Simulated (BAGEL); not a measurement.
# doublet C3H6S+: levels of theory compared

We compute a comparison of 4 runs (UHF/STO-3G, UHF/3-21G, ROHF/6-31G*, UHF/6-31G*) of doublet C3H6S+. 

The results are computed with BAGEL 1.2.2.

### 1 The system as given

The species is C3H6S+ (10 atoms), meant as a doublet with charge +1. As SMILES of the parent species, `C=CCS`. Geometry: relaxed at PBE0-D4/def2-TZVP. That shape belongs to the parent species and isn't relaxed for this state.

Bond lengths: C1–C2 1.325 Å, C2–C3 1.487 Å, C3–S4 1.822 Å, C1–H5 1.086 Å, C1–H6 1.083 Å, C2–H7 1.088 Å, C3–H8 1.092 Å, C3–H9 1.092 Å, S4–H10 1.343 Å. Some angles: C1–C2–C3 124.4°, C2–C3–S4 113.4°, C1–C2–H7 119.6°, C3–C2–H7 116.0°, C2–C1–H5 121.4°, C2–C1–H6 121.6°, C2–C3–H8 110.8°, C2–C3–H9 111.6°, S4–C3–H8 104.9°, S4–C3–H9 108.3°.

### 2 A single-point energy at UHF/STO-3G (density fitting with qzvpp-jkfit) (run 1)

input.json reads:

```json
{ "bagel" : [

{
  "title" : "molecule",
  "basis" : "sto-3g",
  "df_basis" : "qzvpp-jkfit",
  "angstrom" : "true",
  "geometry" : [
    { "atom" : "C", "xyz" : [      -1.333300,       0.855100,      -0.524000 ] },
    { "atom" : "C", "xyz" : [      -0.218400,       0.566700,       0.131400 ] },
    { "atom" : "C", "xyz" : [       0.738500,      -0.499800,      -0.267300 ] },
    { "atom" : "S", "xyz" : [       0.871100,      -1.845200,       0.954400 ] },
    { "atom" : "H", "xyz" : [      -1.622000,       0.309600,      -1.417100 ] },
    { "atom" : "H", "xyz" : [      -1.999200,       1.642200,      -0.191100 ] },
    { "atom" : "H", "xyz" : [       0.039000,       1.128000,       1.027200 ] },
    { "atom" : "H", "xyz" : [       0.412000,      -0.988500,      -1.187500 ] },
    { "atom" : "H", "xyz" : [       1.738500,      -0.097800,      -0.444300 ] },
    { "atom" : "H", "xyz" : [       1.456800,      -1.121300,       1.921500 ] }
  ]
},

{ "title" : "uhf", "charge" : 1, "nopen" : 1 },

{ "title" : "print", "file" : "orbitals.molden", "orbitals" : "true" }

]}
```

Command:

```sh
$ BAGEL_NUM_THREADS=1 BAGEL input.json > input.out
```

What it wrote:

```text
* using 1 threads per process

  ===============================================================
  ===============================================================

  *** Geometry ***

  { "atom" : "C", "xyz" : [     -2.519572,      1.615905,     -0.990216 ] },
  { "atom" : "C", "xyz" : [     -0.412716,      1.070908,      0.248310 ] },
  { "atom" : "C", "xyz" : [      1.395563,     -0.944485,     -0.505124 ] },
  { "atom" : "S", "xyz" : [      1.646140,     -3.486923,      1.803555 ] },
  { "atom" : "H", "xyz" : [     -3.065136,      0.585059,     -2.677931 ] },
  { "atom" : "H", "xyz" : [     -3.777940,      3.103308,     -0.361127 ] },
  { "atom" : "H", "xyz" : [      0.073699,      2.131611,      1.941127 ] },
  { "atom" : "H", "xyz" : [      0.778567,     -1.867994,     -2.244050 ] },
  { "atom" : "H", "xyz" : [      3.285289,     -0.184815,     -0.839605 ] },
  { "atom" : "H", "xyz" : [      2.752953,     -2.118950,      3.631109 ] },

  Number of auxiliary basis functions:      461

  Since a DF basis is specified, we compute 2- and 3-index integrals:
    o Being stored without compression. Storage requirement is 0.003 GB

  Number of basis functions:       30
  Number of electrons      :       40

    * METHOD: MOLECULE                             0.23

  *** Open-shell HF ***

  === Nuclear Repulsion ===
   148.2686147694

      * DIIS with orbital gradients will be used.

  === UHF iteration (sto-3g) ===
      0       -508.55563697          0.02176607           0.05
      1       -508.60420028          0.00879314           0.04
      2       -508.61255391          0.00408585           0.04
      3       -508.61474390          0.00175373           0.04
      4       -508.61596376          0.00061213           0.04
      5       -508.61618998          0.00036220           0.04
[... 25 lines of this table left out ...]
     31       -508.61636601          0.00000002           0.04
     32       -508.61636601          0.00000001           0.05
    * SCF iteration converged.

    * S^2 (UHF) is 0.7596

    * Permanent dipole moment:
           (   -0.941537,     0.836776,    -0.703634) a.u.

    * METHOD: UHF                                  1.50

    * METHOD: PRINT                                0.00

  ===============================================================
```

It took 2 s on 1 thread of Intel Xeon Platinum 8259CL at 2.50GHz (Skylake/Cascade Lake), shared host; peak memory 0.08 GiB.

### 3 The energy at UHF/3-21G (density fitting with qzvpp-jkfit) (run 2)

hf.json reads:

```json
{ "bagel" : [

{
  "title" : "molecule",
  "basis" : "3-21g",
  "df_basis" : "qzvpp-jkfit",
  "angstrom" : true,
  "geometry" : [
    { "atom" : "C", "xyz" : [   -1.333300,    0.855100,   -0.524000 ] },
    { "atom" : "C", "xyz" : [   -0.218400,    0.566700,    0.131400 ] },
    { "atom" : "C", "xyz" : [    0.738500,   -0.499800,   -0.267300 ] },
    { "atom" : "S", "xyz" : [    0.871100,   -1.845200,    0.954400 ] },
    { "atom" : "H", "xyz" : [   -1.622000,    0.309600,   -1.417100 ] },
    { "atom" : "H", "xyz" : [   -1.999200,    1.642200,   -0.191100 ] },
    { "atom" : "H", "xyz" : [    0.039000,    1.128000,    1.027200 ] },
    { "atom" : "H", "xyz" : [    0.412000,   -0.988500,   -1.187500 ] },
    { "atom" : "H", "xyz" : [    1.738500,   -0.097800,   -0.444300 ] },
    { "atom" : "H", "xyz" : [    1.456800,   -1.121300,    1.921500 ] }
  ]
},
{ "title" : "uhf", "charge" : 1, "nopen" : 1 },
{ "title" : "print", "file" : "orbitals.molden", "orbitals" : true }

]}
```

Command:

```sh
$ BAGEL_NUM_THREADS=1 BAGEL hf.json > hf.out
```

What it wrote:

```text
* using 1 threads per process

  ===============================================================
  ===============================================================

  *** Geometry ***

  { "atom" : "C", "xyz" : [     -2.519572,      1.615905,     -0.990216 ] },
  { "atom" : "C", "xyz" : [     -0.412716,      1.070908,      0.248310 ] },
  { "atom" : "C", "xyz" : [      1.395563,     -0.944485,     -0.505124 ] },
  { "atom" : "S", "xyz" : [      1.646140,     -3.486923,      1.803555 ] },
  { "atom" : "H", "xyz" : [     -3.065136,      0.585059,     -2.677931 ] },
  { "atom" : "H", "xyz" : [     -3.777940,      3.103308,     -0.361127 ] },
  { "atom" : "H", "xyz" : [      0.073699,      2.131611,      1.941127 ] },
  { "atom" : "H", "xyz" : [      0.778567,     -1.867994,     -2.244050 ] },
  { "atom" : "H", "xyz" : [      3.285289,     -0.184815,     -0.839605 ] },
  { "atom" : "H", "xyz" : [      2.752953,     -2.118950,      3.631109 ] },

  Number of auxiliary basis functions:      461

  Since a DF basis is specified, we compute 2- and 3-index integrals:
    o Being stored without compression. Storage requirement is 0.010 GB

  Number of basis functions:       52
  Number of electrons      :       40

    * METHOD: MOLECULE                             0.23

  *** Open-shell HF ***

  === Nuclear Repulsion ===
   148.2686147694

      * DIIS with orbital gradients will be used.

  === UHF iteration (3-21g) ===
      0       -511.56367733          0.03110793           0.07
      1       -511.64943339          0.01086447           0.07
      2       -511.65972682          0.00495767           0.08
      3       -511.66195452          0.00169289           0.09
      4       -511.66265193          0.00056978           0.08
      5       -511.66275886          0.00025195           0.09
[... 36 lines of this table left out ...]
     42       -511.66283799          0.00000001           0.07
     43       -511.66283799          0.00000001           0.07
    * SCF iteration converged.

    * S^2 (UHF) is 0.7645

    * Permanent dipole moment:
           (   -0.784456,     0.483413,    -0.528737) a.u.

    * METHOD: UHF                                  3.70

    * METHOD: PRINT                                0.01

  ===============================================================
```

Run time: 4.5 s. Hardware: 1 thread of Intel Xeon Platinum 8259CL at 2.50GHz (Skylake/Cascade Lake), shared host; peak memory 0.08 GiB.

Run 3 isn't shown in full; the table further down has it.

### 4 A single-point energy at UHF/6-31G(d) (density fitting with qzvpp-jkfit, spherical functions) (run 4)

input.json, as its differences from that of step 2:

```diff
@@ -4,5 +4,5 @@
   "title" : "molecule",
-  "basis" : "sto-3g",
+  "basis" : "6-31gs.json",
   "df_basis" : "qzvpp-jkfit",
-  "angstrom" : "true",
+  "angstrom" : true,
   "geometry" : [
@@ -23,3 +23,3 @@
 
-{ "title" : "print", "file" : "orbitals.molden", "orbitals" : "true" }
+{ "title" : "print", "file" : "orbitals.molden", "orbitals" : true }
```

The basis set 6-31G* is read from a file made from the Basis Set Exchange's data (not shown).

Command:

```sh
$ BAGEL_NUM_THREADS=1 BAGEL input.json > input.out
```

What it wrote:

```text
* using 1 threads per process

  ===============================================================
  ===============================================================

  *** Geometry ***

  { "atom" : "C", "xyz" : [     -2.519572,      1.615905,     -0.990216 ] },
  { "atom" : "C", "xyz" : [     -0.412716,      1.070908,      0.248310 ] },
  { "atom" : "C", "xyz" : [      1.395563,     -0.944485,     -0.505124 ] },
  { "atom" : "S", "xyz" : [      1.646140,     -3.486923,      1.803555 ] },
  { "atom" : "H", "xyz" : [     -3.065136,      0.585059,     -2.677931 ] },
  { "atom" : "H", "xyz" : [     -3.777940,      3.103308,     -0.361127 ] },
  { "atom" : "H", "xyz" : [      0.073699,      2.131611,      1.941127 ] },
  { "atom" : "H", "xyz" : [      0.778567,     -1.867994,     -2.244050 ] },
  { "atom" : "H", "xyz" : [      3.285289,     -0.184815,     -0.839605 ] },
  { "atom" : "H", "xyz" : [      2.752953,     -2.118950,      3.631109 ] },

  Number of auxiliary basis functions:      461

  Since a DF basis is specified, we compute 2- and 3-index integrals:
    o Being stored without compression. Storage requirement is 0.019 GB

  Number of basis functions:       72
  Number of electrons      :       40

    * METHOD: MOLECULE                             0.34

  *** Open-shell HF ***

  === Nuclear Repulsion ===
   148.2686147694

      * DIIS with orbital gradients will be used.

  === UHF iteration (6-31gs.json) ===
      0       -514.13778861          0.03057901           0.13
      1       -514.25319640          0.01130006           0.13
      2       -514.26967185          0.00499658           0.12
      3       -514.27301737          0.00134708           0.12
      4       -514.27381315          0.00042297           0.12
      5       -514.27389905          0.00022728           0.12
[... 36 lines of this table left out ...]
     42       -514.27395652          0.00000001           0.11
     43       -514.27395652          0.00000000           0.11
    * SCF iteration converged.

    * S^2 (UHF) is 0.7681

    * Permanent dipole moment:
           (   -0.776854,     0.646992,    -0.527797) a.u.

    * METHOD: UHF                                  5.70

    * METHOD: PRINT                                0.01

  ===============================================================
```

It took 6.6 s on 1 thread of Intel Xeon Platinum 8259CL at 2.50GHz (Skylake/Cascade Lake), shared host; peak memory 0.097 GiB.

### 5 The series

```csv
run,level,energy (Eh),⟨S²⟩,wall time
1,UHF/STO-3G (density fitting with qzvpp-jkfit),-508.616366,0.760,2 s
2,UHF/3-21G (density fitting with qzvpp-jkfit),-511.662838,0.764,4.5 s
3,"ROHF/6-31G* (density fitting with qzvpp-jkfit, spherical functions)",-514.268947,0.750,3.6 s
4,"UHF/6-31G* (density fitting with qzvpp-jkfit, spherical functions)",-514.273957,0.768,6.6 s
```

### 6 Results

| quantity | value |
| --- | --- |
| run 4: total energy | -514.27396 Eh |
| run 4: ⟨S²⟩ | 0.768 |

In words: In run 1 the basis is minimal, so the values are rough. All runs together took 17 s, the longest 6.6 s.
